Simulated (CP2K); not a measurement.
# C2H4B (SMILES B[C]=C) at PM6

Aim: the energy change on altering one bond length of C2H4B at PM6, from 2 runs. 

The results are computed with CP2K 2026.2.

5 further runs of the same task are left out: 2 that didn't finish, 3 set aside as unsound or not needed.

**1. Starting point**

C2H4B: 7 atoms, total charge 0, spin state doublet. As SMILES, `B[C]=C`. The shape is that of a GFN2-xTB optimisation.

Bond lengths: B1–C2 1.464 Å, C2–C3 1.288 Å, B1–H4 1.172 Å, B1–H5 1.172 Å, C3–H6 1.084 Å, C3–H7 1.084 Å. Angles: B1–C2–C3 179.8°, C2–B1–H4 119.7°, C2–B1–H5 119.8°, C2–C3–H6 123.1°, C2–C3–H7 123.1°, H4–B1–H5 120.5°, H6–C3–H7 113.8°.

**2. The energy at PM6**

gas.inp reads:

```
&GLOBAL
  PROJECT gas
  RUN_TYPE ENERGY
  PRINT_LEVEL MEDIUM
&END

&FORCE_EVAL
  METHOD QS
  &DFT
    MULTIPLICITY 2
    SPIN_POLARIZED T
    &QS
      METHOD PM6
      EPS_DEFAULT 1.0E-10
      &SE
        &COULOMB
          CUTOFF [angstrom] 50
          RC_RANGE [angstrom] 0
        &END
        &EXCHANGE
          CUTOFF [angstrom] 50
          RC_RANGE [angstrom] 0
        &END
      &END
    &END
    # isolated system
    &POISSON
      PERIODIC NONE
      POISSON_SOLVER ANALYTIC
    &END
    &SCF
      SCF_GUESS ATOMIC
      EPS_SCF 1.0E-06
      MAX_SCF 80
      ADDED_MOS 4
      &DIAGONALIZATION
        ALGORITHM STANDARD
      &END
      &MIXING
        METHOD DIRECT_P_MIXING
        ALPHA 0.4
      &END
    &END
    &PRINT
      &MOMENTS
        PERIODIC F
        REFERENCE COM
        MAX_MOMENT 1
      &END
      &MO ON
        ENERGIES T
        OCCUPATION_NUMBERS T
        NDIGITS 6
        &EACH
          QS_SCF 0
        &END
        ADD_LAST NUMERIC
      &END
      &HIRSHFELD OFF
      &END
    &END
  &END
  # atoms, cell and kinds
  &SUBSYS
    &CELL
      ABC 15.7 14.7 15.1
      PERIODIC NONE
    &END
    &COORD
      B      6.971100     7.703760     6.638930
      C      8.103930     7.257930     7.452250
      C      9.098680     6.863020     8.169370
      H      5.984560     7.070570     6.620420
      H      7.057770     8.689780     6.010630
      H      9.715440     6.010220     7.908000
      H      9.397030     7.353510     9.089370
    &END
  &END
&END
```

Command:

```console
OMP_NUM_THREADS=1 cp2k.psmp -i gas.inp -o gas.out
```

Standard output:

```text
CP2K| version string:                                       CP2K version 2026.2
[...]
 GLOBAL| Method name                                                        CP2K
[...]
 GLOBAL| Run type                                                         ENERGY
[...]
                             - Atoms:                                          7
[...]
                             - Spherical basis functions:                     16
[...]
 Number of electrons:                                                          8
[...]
     1 P_Mix/Diag. 0.40E+00    0.0     0.34514011        -8.6154507972 -8.62E+00
[...]
    24 DIIS/Diag.  0.18E-06    0.0     0.00000091       -12.9291587196 -4.39E-12
  *** SCF run converged in    24 steps ***
  Core-core repulsion energy [eV]:                            609.94752444268897
  Core Hamiltonian energy [eV]:                              -542.36864136351062
  Two-electron integral energy [eV]:                         -838.79836787874808
  Electronic energy [eV]:                                    -961.76782530288460
  Total energy [eV]:                                         -351.82030086019569
  Atomic reference energy [eV]:                               354.67059237202352
  Heat of formation [kcal/mol]:                                65.72928895108171
[...]
 SE_DIPOLE| Moment [Debye]         -0.58072063       0.22949330      -0.41819973
 SE_DIPOLE| Derivative [a.u.]       0.00000000       0.00000000       0.00000000
 ENERGY| Total FORCE_EVAL ( QS ) energy [hartree]            -12.929158719556568
[...]
```

It took 0.96 s on 1 thread of Intel Xeon 6975P-C (Granite Rapids), shared host; peak memory 0.19 GiB.

**3. The distorted shape, same level**

job.inp reads:

```
&GLOBAL
    PROJECT job
    RUN_TYPE ENERGY
    PRINT_LEVEL MEDIUM
&END GLOBAL

&FORCE_EVAL
    METHOD QUICKSTEP
    &DFT
        CHARGE 0
        MULTIPLICITY 2
        SPIN_POLARIZED T
        &QS
            METHOD PM6
            EPS_DEFAULT 1.0E-10
            &SE
                &COULOMB
                    CUTOFF [angstrom] 50
                    RC_RANGE [angstrom] 0
                &END COULOMB
                &EXCHANGE
                    CUTOFF [angstrom] 50
                    RC_RANGE [angstrom] 0
                &END EXCHANGE
            &END SE
        &END QS
        # isolated system
        &POISSON
            PERIODIC NONE
            POISSON_SOLVER ANALYTIC
        &END POISSON
        # SCF settings
        &SCF
            SCF_GUESS ATOMIC
            EPS_SCF 1.0E-06
            MAX_SCF 80
            ADDED_MOS 4
            &DIAGONALIZATION
                ALGORITHM STANDARD
            &END DIAGONALIZATION
            &MIXING
                METHOD DIRECT_P_MIXING
                ALPHA 0.4
            &END MIXING
        &END SCF
        # extra output
        &PRINT
            &MOMENTS
                PERIODIC F
                REFERENCE COM
                MAX_MOMENT 1
            &END MOMENTS
            &MO ON
                ENERGIES T
                OCCUPATION_NUMBERS T
                NDIGITS 6
                &EACH
                    QS_SCF 0
                &END EACH
                ADD_LAST NUMERIC
            &END MO
            &HIRSHFELD OFF
            &END HIRSHFELD
        &END PRINT
    &END DFT
    &SUBSYS
        &CELL
            ABC [angstrom] 16.1 14.8 15.4
            PERIODIC NONE
        &END CELL
        &COORD
            B      6.972863     7.831777     6.646605
            C      8.502168     7.229913     7.744576
            C      9.496918     6.835003     8.461696
            H      5.986323     7.198587     6.628094
            H      7.059533     8.817797     6.018304
            H     10.113678     5.982203     8.200326
            H      9.795268     7.325493     9.381696
        &END COORD
    &END SUBSYS
&END FORCE_EVAL
```

Command:

```console
OMP_NUM_THREADS=1 cp2k.psmp -i job.inp > job.out 2>&1
```

Standard output:

```text
CP2K| version string:                                       CP2K version 2026.2
[...]
 GLOBAL| Method name                                                        CP2K
[...]
 GLOBAL| Run type                                                         ENERGY
[...]
                             - Atoms:                                          7
[...]
                             - Spherical basis functions:                     16
[...]
 Number of electrons:                                                          8
[...]
     1 P_Mix/Diag. 0.40E+00    0.0     0.34054407        -8.7486384121 -8.75E+00
[...]
    22 DIIS/Diag.  0.15E-06    0.0     0.00000081       -12.8427973741 -7.55E-12
  *** SCF run converged in    22 steps ***
  Core-core repulsion energy [eV]:                            570.60816372481156
  Core Hamiltonian energy [eV]:                              -540.23406624705183
  Two-electron integral energy [eV]:                         -759.68877323508320
  Electronic energy [eV]:                                    -920.07845286459326
  Total energy [eV]:                                         -349.47028913978193
  Atomic reference energy [eV]:                               354.67059237202352
  Heat of formation [kcal/mol]:                               119.92185092887328
[...]
 SE_DIPOLE| Moment [Debye]          1.25980114      -0.49565230       0.90334087
 SE_DIPOLE| Derivative [a.u.]       0.00000000       0.00000000       0.00000000
 ENERGY| Total FORCE_EVAL ( QS ) energy [hartree]            -12.842797374143128
[...]
```

It took 0.96 s on 1 thread of Intel Xeon 6975P-C (Granite Rapids), shared host; peak memory 0.18 GiB.

**4. Outcome**

Level: PM6.

```
                                                         quantity           value
                                        first shape: total energy    -12.92916 Eh
                                       first shape: dipole moment          0.75 D
                  first shape: HOMO energy (highest over α and β)        -9.39 eV
                   first shape: LUMO energy (lowest over α and β)        -1.33 eV
                                   first shape: heat of formation   65.7 kcal/mol
                                    distorted shape: total energy    -12.84280 Eh
                                   distorted shape: dipole moment          1.63 D
              distorted shape: HOMO energy (highest over α and β)        -8.19 eV
               distorted shape: LUMO energy (lowest over α and β)        -0.41 eV
                               distorted shape: heat of formation  119.9 kcal/mol
energy change with the B1–C2 bond stretched from 1.464 to 1.977 Å        2.350 eV
```

**Reading.** With the B1–C2 bond stretched from 1.464 to 1.977 Å the energy rises by 2.35 eV (227 kJ/mol). The first shape isn't relaxed at this level, so the change isn't measured from a minimum.
